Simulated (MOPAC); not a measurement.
**C3H5O− (SMILES C/C=C/[O-]), run twice**

Wanted: energy and gradient of C3H5O−, RM1 (COSMO hexane).

The calculation is run with MOPAC 23.2.5.

8 further runs of the same task are left out: 3 that didn't finish, 5 set aside as unsound or not needed.

## (1) Starting point

C3H5O−: 9 atoms, total charge -1, spin state singlet. As SMILES, `C/C=C/[O-]`. The shape is that of a GFN2-xTB optimisation.

Bond lengths: C1–C2 1.505 Å, C2–C3 1.356 Å, C3–O4 1.264 Å, C1–H5 1.093 Å, C1–H6 1.100 Å, C1–H7 1.100 Å, C2–H8 1.084 Å, C3–H9 1.138 Å. Some angles: C1–C2–C3 123.4°, C2–C3–O4 129.6°, C1–C2–H8 116.8°, C3–C2–H8 119.8°, C2–C1–H5 110.7°, C2–C1–H6 112.5°, C2–C1–H7 112.5°, C2–C3–H9 113.4°, O4–C3–H9 117.0°, H5–C1–H6 107.2°.

## (2) Try one

input.mop

```
RM1 PL ITRY=52 GRADIENTS DOUBLET EPS=1.88 BONDS 1SCF CHARGE=-1 AUX(PRECISION=9) THREADS=1
C3H5O

C     -0.556620 +1     0.627130 +1    -0.774680 +1
C      0.096490 +1    -0.560620 +1    -0.121640 +1
C      0.684530 +1    -0.511160 +1     1.099550 +1
O      1.260480 +1    -1.426010 +1     1.753870 +1
H     -0.950500 +1     0.358120 +1    -1.758340 +1
H     -1.396310 +1     1.023390 +1    -0.185050 +1
H      0.142340 +1     1.463480 +1    -0.921100 +1
H      0.082050 +1    -1.492160 +1    -0.675620 +1
H      0.637540 +1     0.517830 +1     1.583020 +1
```

Run with:

```
$ mopac input.mop
```

input.out:

```text
MOPAC v23.2.5
RM1 CALCULATION RESULTS

 *  RM1        - The RM1 Hamiltonian to be used
 *  DOUBLET    - SPIN STATE DEFINED AS A DOUBLET
 *
 *
 *
 *                 CHARGE ON SYSTEM = -1
 *
 *
 *
 *  EPS=1.88   - USE COSMO IMPLICIT SOLVATION MODEL
 *  1SCF       - DO 1 SCF AND THEN STOP
 *  THREADS=1  - MULTI-THREADING NOT USED
 *  ITRY=      - DO A MAXIMUM OF    52 ITERATIONS FOR SCF
 *  AUX        - OUTPUT AUXILIARY INFORMATION
 *  GRADIENTS  - ALL GRADIENTS TO BE PRINTED
 *  BONDS      - FINAL BOND-ORDER MATRIX TO BE PRINTED
 *  PL         - MONITOR CONVERGENCE IN DENSITY MATRIX
RM1 PL ITRY=52 GRADIENTS DOUBLET EPS=1.88 BONDS 1SCF CHARGE=-1 AUX(PRECISION=9) THREADS=1
 C3H5O

   ATOM   CHEMICAL          X               Y               Z
  NUMBER   SYMBOL      (ANGSTROMS)     (ANGSTROMS)     (ANGSTROMS)

     1       C         -0.55662000  *   0.62713000  *  -0.77468000  *
     2       C          0.09649000  *  -0.56062000  *  -0.12164000  *
     3       C          0.68453000  *  -0.51116000  *   1.09955000  *
     4       O          1.26048000  *  -1.42601000  *   1.75387000  *
     5       H         -0.95050000  *   0.35812000  *  -1.75834000  *
     6       H         -1.39631000  *   1.02339000  *  -0.18505000  *
     7       H          0.14234000  *   1.46348000  *  -0.92110000  *
     8       H          0.08205000  *  -1.49216000  *  -0.67562000  *
     9       H          0.63754000  *   0.51783000  *   1.58302000  *

          CARTESIAN COORDINATES

    NO.       ATOM           X           Y           Z

     1         C         -0.5566      0.6271     -0.7747
     2         C          0.0965     -0.5606     -0.1216
     3         C          0.6845     -0.5112      1.0996
     4         O          1.2605     -1.4260      1.7539
     5         H         -0.9505      0.3581     -1.7583
     6         H         -1.3963      1.0234     -0.1850
     7         H          0.1423      1.4635     -0.9211
     8         H          0.0820     -1.4922     -0.6756
     9         H          0.6375      0.5178      1.5830

           Empirical Formula: C3 H5 O  =     9 atoms

      MOLECULAR POINT GROUP   :   Cs

          DOUBLET SPECIFIED WITH EVEN NUMBER OF ELECTRONS, CORRECT FAULT

 *                                                                            *
 *     Error and normal termination messages reported in this calculation     *
 *                                                                            *
 * DOUBLET SPECIFIED WITH EVEN NUMBER OF ELECTRONS, CORRECT FAULT             *
 * JOB ENDED NORMALLY                                                         *
 *                                                                            *

 TOTAL JOB TIME:             0.00 SECONDS

 == MOPAC DONE ==
```

Run time: 0.02 s. Hardware: 1 thread of Intel Xeon 6975P-C (Granite Rapids), shared host.

## (3) Diagnosis

The input was rejected.

The log says `Error and normal termination messages reported in this calculation`. What is wrong: the spin state typed doesn't suit the molecule. Among its listed settings the sound run differs in this, and the input shows the rest: multiplicity 1 in place of 2.

## (4) Try two

mol.mop

```
RM1 EPS=1.88 GRADIENTS PL 1SCF CHARGE=-1 BONDS AUX(PRECISION=6) T=10M THREADS=1
C3H5O

C     -0.556620     0.627130    -0.774680
C      0.096490    -0.560620    -0.121640
C      0.684530    -0.511160     1.099550
O      1.260480    -1.426010     1.753870
H     -0.950500     0.358120    -1.758340
H     -1.396310     1.023390    -0.185050
H      0.142340     1.463480    -0.921100
H      0.082050    -1.492160    -0.675620
H      0.637540     0.517830     1.583020
```

Run with:

```
$ mopac mol.mop
```

mol.out:

```text
MOPAC v23.2.5
RM1 CALCULATION RESULTS
[...]
           Empirical Formula: C3 H5 O  =     9 atoms
      MOLECULAR POINT GROUP   :   Cs
[...]
     SCF FIELD WAS ACHIEVED
[...]
          FINAL HEAT OF FORMATION =        -68.33245 KCAL/MOL =    -285.90296 KJ/MOL
          VAN DER WAALS AREA      =         99.58 SQUARE ANGSTROMS
          DIELECTRIC ENERGY       =         -1.11965 EV
          COSMO AREA              =         99.58 SQUARE ANGSTROMS
          COSMO VOLUME            =         82.12 CUBIC ANGSTROMS
          GRADIENT NORM           =         60.55704          =       20.18568 PER ATOM
          IONIZATION POTENTIAL    =          3.973354 EV
          HOMO LUMO ENERGIES (EV) =         -3.973  6.293
          NO. OF FILLED LEVELS    =         12
          MOLECULAR WEIGHT        =         57.0719         POINT GROUP:  Cs
[...]
                             CARTESIAN COORDINATES
   1    C       -0.556620000     0.627130000    -0.774680000
   2    C        0.096490000    -0.560620000    -0.121640000
   3    C        0.684530000    -0.511160000     1.099550000
   4    O        1.260480000    -1.426010000     1.753870000
   5    H       -0.950500000     0.358120000    -1.758340000
   6    H       -1.396310000     1.023390000    -0.185050000
   7    H        0.142340000     1.463480000    -0.921100000
   8    H        0.082050000    -1.492160000    -0.675620000
   9    H        0.637540000     0.517830000     1.583020000
           Empirical Formula: C3 H5 O  =     9 atoms
      MOLECULAR POINT GROUP   :   Cs
[...]
              NET ATOMIC CHARGES AND DIPOLE CONTRIBUTIONS
  ATOM NO.   TYPE          CHARGE      No. of ELECS.   s-Pop       p-Pop
    1          C           0.003727        3.9963     1.13138     2.86489
    2          C          -0.650587        4.6506     1.18203     3.46856
    3          C           0.290366        3.7096     1.15964     2.54999
    4          O          -0.653296        6.6533     1.91229     4.74100
    5          H          -0.003454        1.0035     1.00345
    6          H          -0.010117        1.0101     1.01012
    7          H          -0.009455        1.0095     1.00945
    8          H           0.086661        0.9133     0.91334
    9          H          -0.053846        1.0538     1.05385
 DIPOLE           X         Y         Z       TOTAL
 POINT-CHG.    -1.567     2.437    -1.813     3.418
 HYBRID        -0.278     0.402    -0.333     0.591
 SUM           -1.845     2.838    -2.147     4.009
[...]
 * JOB ENDED NORMALLY *
[...]
```

Wall time 0.04 s (1 thread of Intel Xeon 6975P-C (Granite Rapids), shared host).

## (5) Results

Level: RM1 (COSMO hexane).

| quantity | value |
| --- | --- |
| HOMO energy | -3.97 eV |
| LUMO energy | 6.29 eV |
| HOMO–LUMO gap | 10.27 eV |
| heat of formation at this unrelaxed shape | -68.3 kcal/mol |
| largest force on an atom | 1.519 eV/Å |

The largest force is 1.52 eV/Å: the shape isn't a stationary point for this species at this level.
